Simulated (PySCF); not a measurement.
Molecule: 1-pentyne (C#CCCC, C$_{5}$H$_{8}$).

Numbering as in the mapped SMILES `[CH:1]#[C:2][CH2:3][CH2:4][CH3:5]`; H(Xn) means a hydrogen on atom n.

Geometry PBE0-D3(BJ)/def2-SVP throughout; GIAO in PySCF, gas phase, one conformer, non-relativistic; equivalent atoms averaged; functional PBE0.

For orientation, IGLO-III gives these shifts δ (against TMS at the same level): C1 72.9, C2 89.5, C4 27.6, C3 24.1, C5 16.1, H(C1) 1.68, H(C3) 2.12, H(C4) 1.59, H(C5) 0.89 ppm.

A run gave: C1 71.1, C2 87.5, C4 26.4, C3 22.8, C5 15.1, H(C1) 1.66, H(C3) 2.06, H(C4) 1.58, H(C5) 0.87 ppm (shifts δ (against TMS at the same level)).

Problem. Which basis set was used in that run?
A. 6-311+G(2d,p)
B. 6-31G*
C. pcSseg-1
D. pcSseg-2

Solution. A. C1 tells them apart best: 6-311+G(2d,p) gives 71.1, pcSseg-1 gives 73.8, 6-31G* gives 65.0, pcSseg-2 gives 74.0 ppm.

Cost: 5 timed runs behind this (inputs of 13 atoms) took 4.2 to 34 s of wall time each (median 12 s), on one thread of Arm Neoverse V1 or Intel Xeon 6975P-C (where recorded). Some hosts were shared, so the times are rough.
